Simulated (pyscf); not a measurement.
# Four-centre exchange: H₃C–CH₂–ZnH (SMILES C[CH2][ZnH]) + H₂ (SMILES [H][H]) → H₃C–CH₃ (SMILES CC) + ZnH₂ (SMILES [ZnH2])

Gas phase, singlet surface, charge 0. Bonds broken: C2–Zn3, H10–H11. Bonds formed: C2–H10, Zn3–H11. Single points on ωB97X-D3(BJ)/def2-SVP structures (PySCF, gas phase).

Transition state (Å):

```xyz
11

C     -1.6287     1.1070    -0.8015
C     -0.3699     0.7500    -0.0030
Zn    -0.6727    -1.3165     0.5692
H     -1.8330     0.3673    -1.5940
H     -2.5222     1.1389    -0.1526
H     -1.5582     2.0936    -1.2911
H     -0.0912     1.5895     0.6605
H      0.5077     0.6059    -0.6587
H     -0.7598    -2.6997    -0.0756
H     -0.6211     0.1073     1.3607
H     -0.8752    -0.5612     2.1808
```

One imaginary mode, 1576i cm⁻¹; descent along it reached the two sides named.

| bond | change | reactant side (Å) | saddle | product side |
|---|---|---|---|---|
| C2–Zn3 | breaks | 1.956 | 2.165 | 3.0 |
| H10–H11 | breaks | 0.761 | 1.088 | 2.7 |
| C2–H10 | forms | 3.2 | 1.528 | 1.104 |
| Zn3–H11 | forms | 2.8 | 1.791 | 1.550 |

Electronic energies relative to the separated reactants (kcal/mol):

```
level                   barrier  reaction energy  reverse barrier
----------------------  -------  ---------------  ---------------
ωB97X-D3(BJ)/def2-TZVP     39.6            -11.9             51.5
PBE/def2-TZVP              35.4            -11.8             47.3
r²SCAN/def2-TZVP           35.0            -12.1             47.1
B3LYP-D3(BJ)/def2-TZVP     39.8            -12.7             52.5
PBE0-D3(BJ)/def2-TZVP      35.8            -12.6             48.4
M06-2X/def2-TZVP           39.6            -11.2             50.9
ωB97M-D3(BJ)/def2-TZVP     39.4            -13.6             53.0
HF/def2-TZVP               50.5            -20.4             70.9
```

With ωB97M-D3(BJ)/def2-TZVP energies and thermal terms (ideal gas, 1 atm, RRHO with modes under 100 cm⁻¹ raised to 100, one conformer, R ln 2 for chiral ones without a mode under 150 cm⁻¹), in kcal/mol:

| T (K) | ΔH‡ | ΔG‡ | ΔH | ΔG |
|---|---|---|---|---|
| 298 | 39.6 | 47.4 | -10.8 | -10.8 |
| 600 | 38.8 | 55.7 | -12.0 | -10.4 |
| 900 | 38.7 | 64.2 | -12.7 | -9.4 |
| 1200 | 38.9 | 72.7 | -13.2 | -8.2 |

At the saddle there is also a short H–Zn contact that neither side keeps. Two saddles were located between these sides; the one shown is the lower of them, though a still lower one may exist. Elements up to Kr have no core potential and no relativistic terms here.
